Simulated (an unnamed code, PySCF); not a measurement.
Noncovalent pair: CH4 (SMILES C) (first 5 atoms) with C2H6 (SMILES CC); geometry from B3LYP-D3(BJ)/def2-TZVP, rigid monomers moved along the line of their centres of mass till C1···H9 is 3.48 Å.
(charge 0, multiplicity 1):
```xyz
13

C     -0.028     0.023     0.129
H     -0.985    -0.496     0.093
H      0.267     0.311    -0.879
H     -0.119     0.912     0.751
H      0.727    -0.638     0.554
C     -0.391    -0.660     4.390
C      0.436     0.622     4.364
H      0.206    -1.510     4.728
H     -0.778    -0.902     3.399
H     -1.244    -0.568     5.065
H      0.822     0.867     5.356
H     -0.160     1.472     4.024
H      1.290     0.530     3.691
```

Monomers are frozen at their geometry in the pair; levels with a basis set take the counterpoise correction.

Correlated levels freeze the cores.

Programs: unnamed code (Gaussian orbitals); PySCF for the dispersion terms.

PBE/def2-TZVPPD gives -0.26 kcal/mol for the interaction energy.

Problem. Where do these levels fall relative to PBE: PBE-D3(BJ)/def2-TZVPPD, r2SCAN/def2-TZVPPD, B3LYP/def2-TZVPPD, wB97M-V/def2-TZVPPD, MP2/aug-cc-pVDZ, CCSD(T)/aug-cc-pVDZ.

Solution. PBE-D3(BJ)/def2-TZVPPD -0.55; r2SCAN/def2-TZVPPD 0.00; B3LYP/def2-TZVPPD 0.45; wB97M-V/def2-TZVPPD -0.28; MP2/aug-cc-pVDZ -0.25; CCSD(T)/aug-cc-pVDZ -0.27 kcal/mol. 1 of 6 lie above PBE; the widest gap is to PBE-D3(BJ)/def2-TZVPPD.

The unnamed code is a program for electronic structure.
